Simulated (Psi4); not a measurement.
**[OF2]+ (SMILES F[O+]F): UM06-L/cc-pVDZ (sweep point 1)**

Aim: the vertical doublet–quartet gap of [OF2]+ at UM06-L/cc-pVDZ (sweep point 1), from 2 runs. 

The results are computed with Psi4 1.11.

## Step 1: The system as given

[OF2]+: 3 atoms, total charge +1, spin state doublet. SMILES: `F[O+]F`. Geometry: relaxed at PBE0-D4/def2-TZVP.

Bond lengths: F1–O2 1.297 Å, O2–F3 1.297 Å. Angles: F1–O2–F3 108.0°.

## Step 2: The energy at UM06-L/cc-pVDZ (sweep point 1)

File input.inp:

```
memory 1.6 GB

molecule {
  1 2
  F      0.920200    -0.309010     0.473410
  O      0.000640     0.505210     0.055670
  F     -0.920840    -0.196190    -0.529090
  units angstrom
  symmetry c1
}

set basis cc-pVDZ
set reference uks
set puream true
set scf_type pk
set dft_radial_points 99
set dft_spherical_points 590
set maxiter 100

energy("m06-l")
```

The run is started by

```bash
$ psi4 input.inp input.out -n 1
```

input.out:

```text
[...]
  Running in c1 symmetry.
[...]
  Nuclear repulsion =   79.155290775448890
[...]
  Multiplicity = 2
[...]
  Nalpha       = 13
  Nbeta        = 12
[...]
    Number of basis functions: 42
[...]
   @UKS iter   1:  -274.09569849076416    4.47500e-01   1.14696e-02 ADIIS/DIIS
[...]
   @UKS iter  10:  -274.17358450856841   -2.32717e-09   2.57429e-07 DIIS
[...]
   @S^2 Observed:                7.527709018E-01
[...]
    Orbital Energies [Eh]
    ---------------------
    Alpha Occupied:
       1A    -25.034255     2A    -25.034238     3A    -19.685773
       4A     -1.827670     5A     -1.664840     6A     -1.328567
       7A     -1.036910     8A     -0.981684     9A     -0.975068
      10A     -0.836654    11A     -0.801954    12A     -0.801764
      13A     -0.721407
    Alpha Virtual:
      14A     -0.481839    15A     -0.428011    16A      0.442602
      17A      0.459569    18A      0.464459    19A      0.650732
      20A      0.750036    21A      0.753424    22A      0.789415
      23A      0.809365    24A      0.915565    25A      0.952513
[...]
  @UKS Final Energy:  -274.17358450856841
   => Energetics <=
    Nuclear Repulsion Energy =             79.1552907754488899
    One-Electron Energy =                -527.5792976477949878
    Two-Electron Energy =                 203.1120384224618931
    DFT Exchange-Correlation Energy =     -28.8616160586841772
    Empirical Dispersion Energy =           0.0000000000000000
    VV10 Nonlocal Energy =                  0.0000000000000000
    Total Energy =                       -274.1735845085684105
[...]
 Multipole Moments:
 ------------------------------------------------------------------------------------
     Multipole            Electronic (a.u.)      Nuclear  (a.u.)        Total (a.u.)
 ------------------------------------------------------------------------------------
 L = 1.  Multiply by 2.5417464519 to convert [e a0] to [Debye]
 Dipole X            :         -0.0122704            0.0231422            0.0108718
 Dipole Y            :         -0.2268079            0.4280823            0.2012744
 Dipole Z            :          0.0000000            0.0000000            0.0000000
 Magnitude           :                                                    0.2015678
[...]
```

Run time: 9.9 s. Hardware: 1 thread of Intel Xeon at 2.70GHz, shared host; peak memory 0.72 GiB.

## Step 3: The quartet

File job.in:

```
memory 1600 MB

molecule {
  1 4
  F      0.920200    -0.309010     0.473410
  O      0.000640     0.505210     0.055670
  F     -0.920840    -0.196190    -0.529090
  symmetry c1
}

set globals {
  basis                cc-pVDZ
  reference            uks
  puream               true
  scf_type             pk
  dft_radial_points    99
  dft_spherical_points 590
  maxiter              100
}

energy('m06-l')
```

The run is started by

```bash
$ psi4 -n 1 job.in job.out
```

job.out:

```text
[...]
  Running in c1 symmetry.
[...]
  Nuclear repulsion =   79.155290775448890
[...]
  Multiplicity = 4
[...]
  Nalpha       = 14
  Nbeta        = 11
[...]
    Number of basis functions: 42
[...]
   @UKS iter   1:  -273.88007390377493    6.63124e-01   7.03439e-03 ADIIS/DIIS
[...]
   @UKS iter  12:  -273.91402233319184    5.01889e-08   6.56625e-07 DIIS
[...]
   @S^2 Observed:                3.762907218E+00
[...]
    Orbital Energies [Eh]
    ---------------------
    Alpha Occupied:
       1A    -25.023531     2A    -25.023511     3A    -19.609196
       4A     -1.818419     5A     -1.681766     6A     -1.343788
       7A     -1.048455     8A     -0.992269     9A     -0.971741
      10A     -0.849482    11A     -0.839405    12A     -0.825800
      13A     -0.720474    14A     -0.505069
    Alpha Virtual:
      15A     -0.446598    16A      0.437116    17A      0.453476
      18A      0.453501    19A      0.639836    20A      0.734500
      21A      0.758339    22A      0.786818    23A      0.792891
      24A      0.909951    25A      0.943026    26A      1.558293
[...]
  @UKS Final Energy:  -273.91402233319184
   => Energetics <=
    Nuclear Repulsion Energy =             79.1552907754488899
    One-Electron Energy =                -527.8386048469251364
    Two-Electron Energy =                 203.7419484030494630
    DFT Exchange-Correlation Energy =     -28.9726566647650081
    Empirical Dispersion Energy =           0.0000000000000000
    VV10 Nonlocal Energy =                  0.0000000000000000
    Total Energy =                       -273.9140223331918378
[...]
 Multipole Moments:
 ------------------------------------------------------------------------------------
     Multipole            Electronic (a.u.)      Nuclear  (a.u.)        Total (a.u.)
 ------------------------------------------------------------------------------------
 L = 1.  Multiply by 2.5417464519 to convert [e a0] to [Debye]
 Dipole X            :         -0.0126027            0.0231422            0.0105396
 Dipole Y            :         -0.2314479            0.4280823            0.1966343
 Dipole Z            :          0.0000000            0.0000000            0.0000000
 Magnitude           :                                                    0.1969166
[...]
```

Run time: 11 s. Hardware: 1 thread of Intel Xeon at 2.70GHz, shared host; peak memory 0.72 GiB.

## Step 4: Results

Level: UM06-L/cc-pVDZ (sweep point 1).

| quantity | value |
| --- | --- |
| doublet: total energy | -274.17358 Eh |
| doublet: HOMO energy (highest over α and β) | -19.63 eV |
| doublet: LUMO energy (lowest over α and β) | -17.45 eV |
| doublet: ⟨S²⟩ | 0.753 |
| quartet: total energy | -273.91402 Eh |
| quartet: HOMO energy (highest over α and β) | -13.74 eV |
| quartet: ⟨S²⟩ | 3.763 |
| vertical energy of the quartet above the doublet | 7.063 eV |

**Reading.** At this shape the quartet lies 7.06 eV (163 kcal/mol) above the doublet.
